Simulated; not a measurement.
C-H bond dissociation enthalpy at 298 K: 9 cases among organics with nitrogen, in kcal/mol, species as SMILES. Terms: valence correlation only; six Cartesian d functions in 6-31G* and its kin unless marked 5d; open shells spin-unrestricted; no spin-orbit coupling; non-relativistic; no dispersion term unless named. CBS(X,Y): correlation extrapolated as X^-3; Hartree-Fock from the larger set. The bracket is a focal-point correction in the basis named. Ab initio and DFT rows: single points at B3LYP-D3(BJ) geometries, with unscaled harmonic terms from B3LYP/6-31G* at its own minima.

Coupled cluster is a level with limits of its own, used here on species with T1 under 0.025 (0.045 for open shells) and stable references: (a) RI-MP2/CBS(cc-pVTZ,cc-pVQZ)+[CCSD(T)-MP2]/cc-pVDZ; (b) RI-MP2/CBS(aug-cc-pVTZ,aug-cc-pVQZ)+[CCSD(T)-MP2]/aug-cc-pVTZ; (c) RI-MP2/CBS(cc-pVTZ,cc-pVQZ)+[CCSD(T)-MP2]/cc-pVTZ.

```
species                                                   atoms  coupled cluster  difference of PBE/6-31G*  difference of B3LYP/STO-3G  difference of B3LYP/6-31G*  difference of B3LYP/6-31G**  difference of MP2/6-31G*  difference of B3LYP/def2-TZVPD  difference of B3LYP-D3(BJ)/def2-TZVPD (unnamed code + dftd3)
--------------------------------------------------------  -----  ---------------  ---------------------------------  -----------------------------------  -----------------------------------  ------------------------------------  ---------------------------------  ---------------------------------------  ------------------------------------------------------
NC=O, to N[C]=O + H atom                                      6         94.6 (c)                               -4.6                                 11.0                                 -2.7                                  -1.9                              -10.0                                     -3.6                                                    -3.1
[C-]#[N+]C, to [C-]#[N+][CH2] + H atom                        6         96.7 (b)                               -6.6                                 23.1                                 -4.5                                  -4.0                               -6.2                                     -5.2                                                    -4.7
CN (CH5N) [methanamine], to [CH2]N (CH4N) + H atom            7         93.4 (b)                               -3.7                                 24.7                                 -1.8                                  -1.4                               -7.8                                     -4.1                                                    -3.7
C1CN1, to [CH]1CN1 + H atom                                   8        105.6 (c)                               -5.6                                 24.1                                 -3.4                                  -2.7                               -8.4                                     -4.3                                                    -3.8
CCN [ethanamine], to C[CH]N + H atom                         10         92.7 (c)                               -5.0                                 22.6                                 -2.9                                  -2.4                               -8.1                                     -5.2                                                    -4.5
CCN, to [CH2]CN + H atom                                     10        102.3 (c)                               -3.6                                 26.2                                 -1.9                                  -1.2                               -8.1                                     -3.6                                                    -3.1
CNC [N-methylmethanamine], to [CH2]NC + H atom               10         93.2 (c)                               -3.5                                 25.9                                 -1.7                                  -1.3                               -7.1                                     -4.7                                                    -4.2
CN(C)C [N,N-dimethylmethanamine], to [CH2]N(C)C + H atom     13         93.9 (a)                               -3.9                                 25.9                                 -2.2                                  -1.8                               -6.9                                     -5.7                                                    -5.0
NC1CCC1, to NC1[CH]CC1 + H atom                              14        102.1 (c)                               -4.7                                 24.9                                 -3.1                                  -2.4                               -7.6                                     -4.6                                                    -3.8
```

```json
[
 {"level": "PBE/6-31G*", "cases": "9", "mean signed difference": "-4.58", "mean absolute difference": "4.58", "median absolute difference": "4.60", "largest absolute difference": "6.6"},
 {"level": "B3LYP/STO-3G", "cases": "9", "mean signed difference": "23.16", "mean absolute difference": "23.16", "median absolute difference": "24.70", "largest absolute difference": "26.2"},
 {"level": "B3LYP/6-31G*", "cases": "9", "mean signed difference": "-2.69", "mean absolute difference": "2.69", "median absolute difference": "2.70", "largest absolute difference": "4.5"},
 {"level": "B3LYP/6-31G**", "cases": "9", "mean signed difference": "-2.12", "mean absolute difference": "2.12", "median absolute difference": "1.90", "largest absolute difference": "4.0"},
 {"level": "MP2/6-31G*", "cases": "9", "mean signed difference": "-7.80", "mean absolute difference": "7.80", "median absolute difference": "7.80", "largest absolute difference": "10.0"},
 {"level": "B3LYP/def2-TZVPD", "cases": "9", "mean signed difference": "-4.56", "mean absolute difference": "4.56", "median absolute difference": "4.60", "largest absolute difference": "5.7"},
 {"level": "B3LYP-D3(BJ)/def2-TZVPD (unnamed code + dftd3)", "cases": "9", "mean signed difference": "-3.99", "mean absolute difference": "3.99", "median absolute difference": "3.80", "largest absolute difference": "5.0"}
]
```

PBE/6-31G* lies above in 0 of 9 cases and within 2 kcal/mol in 0; mean signed difference -4.58 kcal/mol, mean absolute 4.58 kcal/mol (4.66 over the 7 cases of up to 10 atoms, 4.30 over the larger). These figures hold for the species listed.

How the rows were picked: cases drawn at random among the computed members of the class with clean coupled-cluster diagnostics. The batch they came from held 16 cases of this property in the class: 1 with a tabulated value, 9 with clean coupled cluster alone, 6 with neither, which enter no statistics. The levels are drawn from those run on every case listed, the commonest habits more often. No case is left out for the size of its miss. Left out are saddle points of the reference geometry, anions that the best level run finds unbound, excited spin states, species near biochemistry, 298 K rows of species without real B3LYP wavenumbers, cases with under five habitual levels, runs that failed or that the program found above a lower state of the same kind, table entries that another table contradicts, and a share of species set aside by lot.
